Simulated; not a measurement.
CH$_{6}$Si, triplet, at the geometry of the source list (a higher spin typed on purpose: for a closed-shell molecule this is an excited state); the program with MP2/STO-3G.

Starting point, a job that works:

Here is a job for the program.
Input:
```yaml
crystal:
  periodic: [false, false, false]
  atoms:
    - {symbol: Si, position_ang: [-0.90600000, 0.10350000, -0.02030000]}
    - {symbol: C, position_ang: [0.97630000, -0.11150000, 0.02190000]}
    - {symbol: H, position_ang: [-1.47950000, -0.79850000, -1.02150000]}
    - {symbol: H, position_ang: [-1.23290000, 1.48800000, -0.36840000]}
    - {symbol: H, position_ang: [-1.46450000, -0.21230000, 1.29620000]}
    - {symbol: H, position_ang: [1.25200000, -1.13100000, 0.27800000]}
    - {symbol: H, position_ang: [1.43280000, 0.54590000, 0.75700000]}
    - {symbol: H, position_ang: [1.42180000, 0.11590000, -0.94280000]}
basis:
  gaussian:
    orbitals: STO-3G
magnetization: {spin_polarized: true, initial_magnetization: 2}
correlation: {method: mp2}
```

It converges to -326.13792 Eh.

Edit:
```diff
 correlation: {method: mp2}
+total_charge: 0.5
```

Q: What happens when this is run?

A: The charge isn't a whole number. The program stops before any SCF cycle: `Error: invalid value for 'total_charge': a molecule in open space takes a whole number`.

Edit:
```diff
     orbitals: STO-3G
-magnetization: {spin_polarized: true, initial_magnetization: 2}
+magnetization: {spin_polarized: true, initial_magnetization: 4}
 correlation: {method: mp2}
```

Q: What happens when this is run?

A: 4 unpaired electrons were typed, another state of the same parity. The run ends without an error, but with the wrong result: -325.67102 Eh against -326.13792 Eh for the correct input (293.0 kcal/mol). Signs: <S^2> 6.01 in place of 2.01.

Edit:
```diff
 magnetization: {spin_polarized: true, initial_magnetization: 2}
-correlation: {method: mp2}
+correlation: {method: mp2, frozen_orbitals: {"Si": 0}}
```

Q: What happens when this is run?

A: frozen_orbitals names only one element. The program stops before any SCF cycle: `Error: "frozen_orbitals" has no count for C`.
